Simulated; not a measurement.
All numbers were calculated with an electronic-structure code.

A structure relaxed at PBE0-D4/def2-TZVP, charge 0, multiplicity 1:

Cartesian coordinates in Å:
```
N -1.4773 -0.1410 -2.0234
C -0.6479 0.2180 -1.3062
O 0.2815 0.6346 -0.5241
C 0.3828 -0.0886 0.7124
F 1.3947 0.4801 1.3743
H -0.5483 0.0312 1.2719
H 0.6146 -1.1342 0.4951
```

Problem. Give its formula and SMILES.

Solution. C2H2FNO, `N#COCF`.

Problem. Point group (tolerance 0.08 Å, 0.16 Å for H)?

Solution. Cs.

Problem. Summarise the bond lengths by kind.

Solution. 1 × C–N 1.154 Å; 2 × C–O 1.284 to 1.436 Å; 1 × C–F 1.336 Å; 2 × C–H 1.093 Å.

Wall times of runs on this molecule (7 atoms): PBE0-D4/def2-TZVP relaxation, 21 s; PBE0-D4/def2-TZVP vibrational analysis, 82 s. They ran on 2 threads of Arm Neoverse V2. The hosts were shared, and the program was a development build.
